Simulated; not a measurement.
in.yaml

```yaml
crystal:
  periodic: [false, false, false]
  atoms:
    - {symbol: Li, position_ang: [1.716191, 0.000000, 1.334836]}
    - {symbol: Mg, position_ang: [-0.526490, 0.000000, -0.324660]}
    - {symbol: H, position_ang: [0.877286, 0.000000, -1.363399]}
basis:
  gaussian: {orbitals: def2-SVPD}
correlation: {active_space: {window: {electrons: 6, orbitals: 2}}}
accuracy: high
```

```sh
$ dft run in.yaml --threads 1 --pin off --events-out ev --progress --plain --max-ram 2393MiB
```

**Question.** One thing in this input was set wrong on purpose, beside settings that are merely unusual. What is the gravest fault, and what does the program do?

**Answer.** Impossible active window. How the run ends: stopped by an error.
```
819 factors; integrals over basis functions are off by at most 3.2e-9 eV
mean field evaluation 1: about -5645.5686 eV, gradient 7.2e0 eV
mean field evaluation 2: about -5645.5795 eV, gradient 7.2e0 eV
mean field evaluation 4: about -5646.0489 eV, gradient 5.1e-1 eV
mean field evaluation 8: about -5646.0541 eV, gradient 1.1e-3 eV
mean field -5646.05412880 eV, -207.4886622005 hartree, gradient 3.2e-8 eV, S^2 0.000000; 0 other end points of the search recorded, 0 dependent functions left out
reference -5646.05412880 eV, -207.4886622005 hartree; 8, 8 occupied and 33, 33 virtual orbitals, 819 factors
Error: 6 electrons in 2 orbitals form no window around the highest filled level of the reference
```

Timing: the run behind this (3 atoms in its input) lasted 0.3 s of wall time on one thread of Arm Neoverse V1. The host was shared, and the program was a development build.
